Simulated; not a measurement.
Born–Oppenheimer molecular dynamics of CHF3 + H2O (8 atoms, charge 0, multiplicity 1). It starts from a relaxed structure.

Method: RKS revPBE-D4/def2-SVP.

```json
{
  "ensemble": "NVE (velocity Verlet)",
  "time step": "2 fs",
  "steps asked": "100",
  "starting velocities drawn for": "400 K",
  "seed": "64742"
}
```

First frame:

```xyz
8
Properties=species:S:1:pos:R:3
O 0.148 -0.276 -1.916
H 0.270 0.681 -1.768
H -0.796 -0.390 -1.696
F -1.201 -0.300 0.840
C 0.117 -0.046 1.048
F 0.341 1.256 0.733
F 0.385 -0.222 2.356
H 0.735 -0.703 0.404
```

Task: What does the run give?

Result: The run went to its last step.

```
steps done                                               : 100
time covered                                             : 200 fs
mean temperature over the second half                    : 1674 K
spread of the potential energy over the second half      : 10.3 meV per atom
mean potential energy of the second half above the start : 916.7 meV per atom
```

The conserved energy changed by up to 1100 meV per atom, so the integration failed: the time step of 2 fs is too long for the fastest motions that this run met, and the later frames carry no physical meaning.

Task: What happens to the structure?

Result: Parted: O1–H3 0.98 → 27.12 Å. It ends as CHF3 + H + HO. Pairs count as bonded within 1.25 times the sum of covalent radii (0.12 Å more for H–H). Another seed would give other details.

Task: How do temperature and energy run in time?

Result: 
```json
{"time (fs)": "0.0", "T (K)": "400", "potential energy less start (eV)": "0.000", "conserved less start (meV/atom)": "0.00"}
{"time (fs)": "16.0", "T (K)": "416", "potential energy less start (eV)": "0.074", "conserved less start (meV/atom)": "10.75"}
{"time (fs)": "32.0", "T (K)": "794", "potential energy less start (eV)": "0.920", "conserved less start (meV/atom)": "153.19"}
{"time (fs)": "48.0", "T (K)": "2138", "potential energy less start (eV)": "6.961", "conserved less start (meV/atom)": "1038.60"}
{"time (fs)": "64.0", "T (K)": "1717", "potential energy less start (eV)": "7.259", "conserved less start (meV/atom)": "1035.06"}
{"time (fs)": "80.0", "T (K)": "1635", "potential energy less start (eV)": "7.475", "conserved less start (meV/atom)": "1054.10"}
{"time (fs)": "96.0", "T (K)": "1683", "potential energy less start (eV)": "7.285", "conserved less start (meV/atom)": "1035.07"}
{"time (fs)": "112.0", "T (K)": "1744", "potential energy less start (eV)": "7.269", "conserved less start (meV/atom)": "1038.90"}
{"time (fs)": "128.0", "T (K)": "1634", "potential energy less start (eV)": "7.342", "conserved less start (meV/atom)": "1037.38"}
{"time (fs)": "144.0", "T (K)": "1579", "potential energy less start (eV)": "7.456", "conserved less start (meV/atom)": "1046.26"}
{"time (fs)": "160.0", "T (K)": "1575", "potential energy less start (eV)": "7.397", "conserved less start (meV/atom)": "1038.55"}
{"time (fs)": "176.0", "T (K)": "1734", "potential energy less start (eV)": "7.297", "conserved less start (meV/atom)": "1041.45"}
{"time (fs)": "192.0", "T (K)": "1649", "potential energy less start (eV)": "7.286", "conserved less start (meV/atom)": "1031.87"}
```

Run time: 80 s on 1 CPU thread of a shared host.
